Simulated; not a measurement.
Consider vertical energies of changing the electron count of C3H5N, SMILES CC1C=N1 (Python API).

Contents of `c3h5n.xyz`:
```text
9

C    -0.33250    0.96810    0.07320
C     0.30920   -0.22570   -0.38080
C     0.28680   -1.44250    0.32090
N    -0.47080   -1.47230   -0.56580
H    -0.95230    1.43580   -0.78340
H    -1.06860    0.83710    0.89050
H     0.37730    1.75880    0.39600
H     1.06790   -0.04290   -1.17980
H     0.87130   -1.86270    1.21210
```

`c3h5n_ip.py`
```python
"""Vertical ionisation energy of C3H5N."""

import dft as az


def energy(molecule, charge=0, unpaired=0):
    calc = (
        molecule.calculation()
        .basis(gaussian="def2-TZVP")
        .functional("pbe")
    )
    if charge:
        calc = calc.charge(charge)
    if unpaired:
        calc = calc.spin("collinear", total=unpaired)
    return calc.run(threads=1).report["free_energy_ev"]

geometry = az.Crystal.molecule_from_extxyz("c3h5n.xyz")

# delta-SCF style differences, no relaxation
parent = energy(geometry, 0, 0)
cation = energy(geometry, 1, 1)
print(f"E(N)   = {parent:.5f} eV")
print(f"E(N-1) = {cation:.5f} eV  (1 unpaired)")
print(f"vertical ionisation energy {cation - parent:.3f} eV")
```

What does it cost to change the electron count at this fixed geometry?

At this unrelaxed geometry removing an electron costs 9.30 eV.

The output:

Running `python c3h5n_ip.py` prints:
```text
E(N)   = -4675.21159 eV
E(N-1) = -4665.91260 eV  (1 unpaired)
vertical ionisation energy 9.299 eV
```

These settings explore the input space; basis and method may be short of convergence. The geometry is a force-field or estimated start, not a minimum of this method, and the basis set is short of its limit. All parts are taken at fixed geometry, without zero-point energy. At an unrelaxed start these energies can be a whole eV from those at the minimum, and a small affinity can change sign. Timing: 8.7 s on 1 thread of Arm Neoverse V2, on a shared host, peak memory 0.24 GiB.
